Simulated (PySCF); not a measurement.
The vertical singlet excitations below were computed for one of the candidates. The calculation used TDDFT CAM-B3LYP/def2-SVPD, vertical, gas phase, core orbitals frozen in the response in PySCF 2.14.0, density-fitted response routines. Geometries: PBE0-D3(BJ)/def2-SVP, one conformer each.

```json
{"state": "S1", "ν̃ (cm⁻¹)": "36820", "f": "0.0024", "main configurations (H = HOMO, L = LUMO)": "H→L (91%)"}
{"state": "S2", "ν̃ (cm⁻¹)": "47930", "f": "0.019", "main configurations (H = HOMO, L = LUMO)": "H-2→L (48%), H-1→L (22%)"}
{"state": "S3", "ν̃ (cm⁻¹)": "49130", "f": "0.024", "main configurations (H = HOMO, L = LUMO)": "H→L+2 (47%), H→L+1 (34%)"}
{"state": "S4", "ν̃ (cm⁻¹)": "50260", "f": "0.047", "main configurations (H = HOMO, L = LUMO)": "H-2→L (25%), H-1→L (24%), H→L+1 (12%)"}
{"state": "S5", "ν̃ (cm⁻¹)": "50690", "f": "0.019", "main configurations (H = HOMO, L = LUMO)": "H→L+2 (22%), H-1→L (21%), H→L+1 (17%)"}
{"state": "S6", "ν̃ (cm⁻¹)": "53130", "f": "0.028", "main configurations (H = HOMO, L = LUMO)": "H→L+1 (30%), H-1→L+1 (22%), H→L+2 (13%)"}
{"state": "S7", "ν̃ (cm⁻¹)": "56880", "f": "0.015", "main configurations (H = HOMO, L = LUMO)": "H→L+4 (79%)"}
{"state": "S8", "ν̃ (cm⁻¹)": "58330", "f": "0.032", "main configurations (H = HOMO, L = LUMO)": "H→L+3 (51%), H-1→L+2 (17%), H→L+6 (10%)"}
{"state": "S9", "ν̃ (cm⁻¹)": "58920", "f": "0.041", "main configurations (H = HOMO, L = LUMO)": "H-1→L+2 (22%), H→L+3 (15%), H-1→L+1 (14%)"}
{"state": "S10", "ν̃ (cm⁻¹)": "61700", "f": "0.050", "main configurations (H = HOMO, L = LUMO)": "H-1→L+1 (28%), H-1→L+3 (28%), H-1→L+4 (11%)"}
```

Triplets computed (Tamm–Dancoff): 4.09, 4.83, 5.41, 5.48 eV.

Question: Which structure fits?
A. `C#CC(C)=S`
B. `C#C[C@@H]1CS1`
C. `N#CCC(N)=S`

Answer: B. Its S1, at 4.56 eV, is the highest among the candidates; the nearest of the others has S1 at 3.47 eV. S1 is HOMO→LUMO (91%). Löwdin shares by element: HOMO sulfur 73%, carbon 16% or more; LUMO sulfur 48%, carbon 37% or more. At the same level the other candidates give, for their lowest levels:
- `N#CCC(N)=S`: 3.47 eV (f 0.000); 5.13 eV (f 0.198); 5.94 eV (f 0.080); 6.30 eV (f 0.009); 6.47 eV (f 0.062); T1 3.17 eV; HOMO -8.05, LUMO -0.47 eV
- `C#CC(C)=S`: 2.17 eV (f 0.000); 4.29 eV (f 0.000); 4.67 eV (f 0.233); 6.30 eV (f 0.048); 6.39 eV (f 0.095); T1 1.71 eV; HOMO -8.00, LUMO -1.77 eV

Run times: 3 timed runs behind this (TDDFT CAM-B3LYP/def2-SVPD; inputs of 9 to 10 atoms) took 46 s to 4.6 min of wall time each, on one thread (processor not recorded).
